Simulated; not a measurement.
The input, for the program:

```yaml
crystal:
  periodic: [false, false, false]
  atoms:
    - {symbol: Ge, position_ang: [-0.015433, -0.009008, 1.715440]}
    - {symbol: N, position_ang: [-0.016266, -0.025151, -0.014413]}
    - {symbol: Si, position_ang: [0.031698, 0.034159, -1.701027]}
basis:
  gaussian: {orbitals: 6-31G}
magnetization: {spin_polarized: true, initial_magnetization: 3}
correlation: {method: ccsd_t, electrons: outside_noble_gas, diis_vectors: 12}
output: {forces: true}
```

```sh
$ dft run in.yaml --threads 1 --pin off --events-out ev --progress --plain --max-ram 2393MiB
```

Log:

```
525 factors; integrals over basis functions are off by at most 4.5e-4 eV
mean field evaluation 1: about -65799.6020 eV, gradient 2.1e1 eV
mean field evaluation 2: about -65799.7085 eV, gradient 2.1e1 eV
mean field evaluation 4: about -65802.2336 eV, gradient 2.9e0 eV
mean field evaluation 8: about -65803.1422 eV, gradient 1.7e0 eV
mean field evaluation 16: about -65803.7230 eV, gradient 1.1e-3 eV
mean field evaluation 32: about -65802.9613 eV, gradient 8.8e-1 eV
mean field evaluation 64: about -65803.4686 eV, gradient 5.8e-5 eV
mean field evaluation 96: about -65799.3270 eV, gradient 1.9e1 eV
mean field evaluation 128: about -65803.2945 eV, gradient 6.8e-4 eV
mean field evaluation 160: about -65803.2937 eV, gradient 1.0e-1 eV
...
mean field evaluation 2432: about -65802.6336 eV, gradient 4.9e-1 eV
mean field -65803.72297310 eV, -2418.2422158960 hartree, gradient 2.8e-6 eV, S^2 4.148711; 45 other end points of the search recorded, 0 dependent functions left out
determinant -65803.72297310 eV, -2418.2422158960 hartree, with singles and doubles -65809.14925748 eV, -2418.4416281690 hartree
determinant -65803.46861289 eV, -2418.2328683306 hartree, with singles and doubles -65808.98894933 eV, -2418.4357369531 hartree
determinant -65803.29452284 eV, -2418.2264706393 hartree, with singles and doubles -65807.76312996 eV, -2418.3906889221 hartree
determinant -65803.29450829 eV, -2418.2264701046 hartree, with singles and doubles -65807.76309996 eV, -2418.3906878196 hartree
determinant -65803.29449336 eV, -2418.2264695560 hartree, with singles and doubles -65807.76315036 eV, -2418.3906896717 hartree
determinant -65803.29447873 eV, -2418.2264690185 hartree, with singles and doubles -65807.76307562 eV, -2418.3906869250 hartree
determinant -65803.29366230 eV, -2418.2264390151 hartree, with singles and doubles -65807.76247258 eV, -2418.3906647639 hartree
determinant -65803.29364762 eV, -2418.2264384756 hartree, with singles and doubles -65807.76247909 eV, -2418.3906650029 hartree
determinant -65803.29361829 eV, -2418.2264373978 hartree, with singles and doubles -65807.76246984 eV, -2418.3906646633 hartree
determinant -65803.24754330 eV, -2418.2247441730 hartree, with singles and doubles -65807.55326009 eV, -2418.3829763467 hartree
determinant -65803.24596573 eV, -2418.2246861986 hartree, with singles and doubles -65807.55113882 eV, -2418.3828983914 hartree
determinant -65803.21432553 eV, -2418.2235234424 hartree, with singles and doubles -65807.79765448 eV, -2418.3919576747 hartree
determinant -65803.21376621 eV, -2418.2235028878 hartree, with singles and doubles -65807.79617712 eV, -2418.3919033827 hartree
determinant -65803.21375154 eV, -2418.2235023489 hartree, with singles and doubles -65807.79614071 eV, -2418.3919020447 hartree
determinant -65803.21374070 eV, -2418.2235019503 hartree, with singles and doubles -65807.79612374 eV, -2418.3919014213 hartree
determinant -65802.97253784 eV, -2418.2146379088 hartree, with singles and doubles -65809.07864879 eV, -2418.4390333474 hartree
determinant -65802.75134539 eV, -2418.2065092361 hartree, with singles and doubles -65807.83167599 eV, -2418.3932079422 hartree
determinant -65802.75103452 eV, -2418.2064978119 hartree, with singles and doubles -65807.83007768 eV, -2418.3931492054 hartree
determinant -65802.67298720 eV, -2418.2036296259 hartree, with singles and doubles -65808.91513436 eV, -2418.4330243028 hartree
determinant -65802.62252321 eV, -2418.2017751086 hartree, with singles and doubles -65806.88827831 eV, -2418.3585387168 hartree
determinant -65802.62140251 eV, -2418.2017339235 hartree, with singles and doubles -65806.88725523 eV, -2418.3585011193 hartree
determinant -65801.80804960 eV, -2418.1718437554 hartree, with singles and doubles -65807.12138874 eV, -2418.3671053674 hartree
determinant -65801.80606901 eV, -2418.1717709699 hartree, with singles and doubles -65807.11868063 eV, -2418.3670058459 hartree
determinant -65801.79902681 eV, -2418.1715121739 hartree, with singles and doubles -65807.21159692 eV, -2418.3704204568 hartree
determinant -65801.79690539 eV, -2418.1714342132 hartree, with singles and doubles -65807.20919065 eV, -2418.3703320278 hartree
determinant -65801.51223228 eV, -2418.1609726692 hartree, with singles and doubles -65806.84960253 eV, -2418.3571174082 hartree
determinant -65801.50727450 eV, -2418.1607904742 hartree, with singles and doubles -65806.84539174 eV, -2418.3569626646 hartree
determinant -65801.20668277 eV, -2418.1497439319 hartree, with singles and doubles -65806.62344856 eV, -2418.3488064030 hartree
determinant -65801.20197460 eV, -2418.1495709099 hartree, with singles and doubles -65806.62147501 eV, -2418.3487338764 hartree
determinant -65800.81106340 eV, -2418.1352051882 hartree, with singles and doubles -65806.86607202 eV, -2418.3577226508 hartree
determinant -65800.80997512 eV, -2418.1351651948 hartree, with singles and doubles -65806.87641806 eV, -2418.3581028606 hartree
determinant -65803.72297310 eV, -2418.2422158960 hartree, with singles and doubles -65809.17956788 eV, -2418.4427420554 hartree
determinant -65803.46861289 eV, -2418.2328683306 hartree, with singles and doubles -65809.04362370 eV, -2418.4377461991 hartree
determinant -65802.97253784 eV, -2418.2146379088 hartree, with singles and doubles -65809.13324718 eV, -2418.4410398011 hartree
determinant -65802.67298720 eV, -2418.2036296259 hartree, with singles and doubles -65809.18467064 eV, -2418.4429295784 hartree
20 core orbitals not correlated: weight in the atoms' cores, before any rotation towards them, 0.990 or more for the frozen orbitals, at most 0.007 for the correlated occupied ones
reference -65803.72297310 eV, -2418.2422158960 hartree; 8, 5 occupied and 23, 26 virtual orbitals, 525 factors
second order -4.79349955 eV of doubles, -0.00000000 eV of singles
cycle   1  -5.45660074 eV  change   -6.0e-6 eV  update   3.8e-6
cycle   2  -5.45660813 eV  change   -7.4e-6 eV  update   3.1e-6
cycle   3  -5.45661161 eV  change   -3.5e-6 eV  update   1.6e-6
cycle   4  -5.45661139 eV  change    2.2e-7 eV  update   1.1e-6
cycle   5  -5.45661091 eV  change    4.8e-7 eV  update   6.3e-7
cycle   6  -5.45661070 eV  change    2.1e-7 eV  update   3.5e-7
cycle   7  -5.45661010 eV  change    6.0e-7 eV  update   1.9e-7
cycle   8  -5.45660977 eV  change    3.3e-7 eV  update   1.0e-7
cycle   9  -5.45660967 eV  change    9.9e-8 eV  update   6.0e-8
perturbative correction -0.29890317 eV, -0.0109844889 hartree
the calculation of the forces begins
Total energy: -65809.47848594 eV, -2418.4537270916 hartree
Atom 0 at    -0.015433    -0.009008     1.715440 Å, force    -0.029981    -0.040741     0.627341 eV/Å
Atom 1 at    -0.016266    -0.025151    -0.014413 Å, force     0.020194     0.038022     0.808997 eV/Å
Atom 2 at     0.031698     0.034159    -1.701027 Å, force     0.009787     0.002719    -1.436337 eV/Å
Dipole moment:     0.018843     0.028310    -0.079376 e Å
```

Forces (eV/Å):
```
Ge  -0.030 -0.041  0.627
N    0.020  0.038  0.809
Si   0.010  0.003 -1.436
```

The T1 diagnostic is 0.069.

Ran on 1 thread of Arm Neoverse V1, shared host: 1.7 min wall, 0.18 GiB peak host memory.
